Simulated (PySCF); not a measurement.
# Löwdin shares of the frontier orbitals

C5H8Cl (charge +1).
Bonds: C1–C2 (double), C2–C3, C3–C4, C4–C5, C5–Cl6. Hydrogens: H7, H8 on C1; H9 on C2; H10 on C3; H11, H12 on C4; H13, H14 on C5.

Computed with TDDFT wB97X-D/def2-SVPD, vertical, gas phase, core orbitals frozen in the response (PySCF). One conformer (not necessarily the lowest) at the GFN2-xTB geometry, without solvent, vibrations or thermal averaging. Torsions of this conformer, `[CH2:1]=[CH:2][CH+:3][CH2:4][CH2:5][Cl:6]`: C1–C2–C3–C4 180°, C2–C3–C4–C5 143°, C3–C4–C5–Cl6 -81°.

Frontier orbitals with the atoms that hold most of them (Löwdin shares over 4%, at most four atoms; ? is withheld):

| orbital | ε (eV) | atoms |
| --- | --- | --- |
| LUMO+2 | -1.73 | H10 19%, C3 19%, C1 18%, H8 12% |
| LUMO+1 | -2.98 | C2 37%, C1 22%, C3 19%, H9 5% |
| LUMO | ? | ? |
| HOMO | -14.31 | Cl6 80%, C5 12% |
| HOMO-1 | -14.38 | ? |
| HOMO-2 | -16.53 | C2 26%, C1 19%, Cl6 15%, C3 10% |
| HOMO-3 | -17.45 | Cl6 32%, C5 19%, C2 12%, C3 9% |

(1) Give the leading atoms of the LUMO.

(2) Which atoms hold the HOMO-1, and with what shares?

(3) What is the LUMO energy, and the HOMO–LUMO gap?

Answers

(1) C3 (bonded to 2 C and H) 35%; C1 (bonded to C and 2 H) 32%; C2 (bonded to 2 C and H) 11%; C4 (bonded to 2 C and 2 H) 7%.

(2) Cl6 (bonded to C) 80%; C5 (bonded to C, Cl and 2 H) 9%; C4 (bonded to 2 C and 2 H) 6%. By element: chlorine 80%, carbon 15% or more.

(3) ε(LUMO) = -7.61 eV; the gap is 6.71 eV (0.2464 hartree).

**Question.** The HOMO–LUMO gap is 6.71 eV. Where does the response calculation put the lowest singlet, and from which orbitals?

**Answer.** S1 is at 3.12 eV (f = 0.0024), 3.59 eV below the gap, made of HOMO-1→LUMO (67%), HOMO→LUMO (31%). Its leading pair isn't HOMO and LUMO; the energies of that pair differ by 6.77 eV. Without the coupling terms of the response equations the lowest excitation would equal the gap.

Next come S2 at 3.21 eV (f 0.037), HOMO→LUMO (68%), HOMO-1→LUMO (31%); S3 at 5.14 eV (f 0.177), HOMO-2→LUMO (46%), HOMO-4→LUMO (32%), HOMO-5→LUMO (9%); S4 at 5.22 eV (f 0.242), HOMO-2→LUMO (50%), HOMO-4→LUMO (25%), HOMO-6→LUMO (17%); S5 at 5.67 eV (f 0.017), HOMO-5→LUMO (61%), HOMO-4→LUMO (16%), HOMO-7→LUMO (16%).

The TDDFT wB97X-D/def2-SVPD run behind this (14 atoms in its input) took 21 s (wall time) on one thread (processor not recorded).
